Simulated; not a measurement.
**Errors in the atomisation enthalpy at 298 K**

8 molecules holding an element from Na to Cl; the atomisation enthalpy at 298 K in kJ/mol, computed less measured. Shapes, held fixed at every level: PBE0-D4/def2-TZVP. Flexible molecules stand in one conformer, not always the lowest. Thermal terms are harmonic and unscaled (PBE0-D4/def2-TZVP); the spin-orbit lowering of the free atoms is taken from their spectra. Programs: an electronic-structure code. Measured values: Active Thermochemical Tables, CRC Handbook of Chemistry and Physics.

Levels: A = B3LYP-D4/def2-TZVPP; B = PBE0-D4/def2-TZVPP; C = CCSD(T)/def2-SVP.

| molecule | from tabulated heats | A | B | C |
| --- | --- | --- | --- | --- |
| H2S2 (SMILES SS) | 974 | -6 | -2 | -128 |
| C2ClF3 (chlorotrifluoroethylene) | 2299 | -14 | +46 | -144 |
| C2H4Cl2 (1,2-dichloroethane) | 2678 | -20 | +22 | -158 |
| SiH3(SiH3) (disilane) | 2128 | +21 | -22 | -121 |
| C2H4N2S2 (dithiooxamide) | 3722 | +17 | +56 | -301 |
| C3H8S (SMILES CC(C)S) | 4248 | -4 | +19 | -195 |
| C4H9Cl (SMILES CC(C)(C)Cl) | 5133 | -13 | +29 | -214 |
| C4H10S (2-methyl-2-propanethiol) | 5434 | -10 | +25 | -237 |

Q: Sum up the errors.

A: 
```tsv
level	kind	mean error	mean absolute error	worst case
B3LYP-D4/def2-TZVPP	global hybrid	-3.6	13.1	SiH3(SiH3)
PBE0-D4/def2-TZVPP	global hybrid	+21.6	27.6	C2H4N2S2
CCSD(T)/def2-SVP	coupled cluster or CI	-187.2	187.2	C2H4N2S2
```

On this set B3LYP-D4/def2-TZVPP has the smallest mean absolute error and CCSD(T)/def2-SVP the largest. B3LYP-D4/def2-TZVPP is too low in 6 of 8; PBE0-D4/def2-TZVPP is too high in 6 of 8; CCSD(T)/def2-SVP is too low in 8 of 8. The heats of C2ClF3, C4H9Cl come from older tables and can be uncertain by 10 kJ/mol or more. The tabulated value of SiH3(SiH3) is in doubt (older tables, estimates, or at odds with other calculations) and kept here. Over the 7 molecules whose values aren't doubted the mean absolute errors are A 12.0; B 28.4; C 196.7. For CCSD(T)/def2-SVP the error grows with the size of the molecule. Correlated wave functions converge slowly with the basis. The set is small.

Timing: 32 timed runs behind this (inputs of 4 to 15 atoms) took 0.2 s to 5.1 min of wall time each (median 3.7 s), on 1 to 4 threads of various Arm Neoverse and Intel Xeon processors (where recorded). Of these: PBE0-D4/def2-TZVPP single point (8 runs), 0.65 to 4.3 s each on 2 to 4 threads; B3LYP-D4/def2-TZVPP single point (8 runs), 0.85 to 7 s each on 2 to 4 threads; CCSD(T)/def2-SVP single point (8 runs), 0.2 to 8 s each on 2 to 4 threads; PBE0-D4/def2-TZVP vibrational analysis (7 runs), 11 s to 5.1 min each on 2 to 4 threads. The times give a sense of scale, and aren't a controlled comparison. Some hosts were shared with other jobs. The program was a development build.
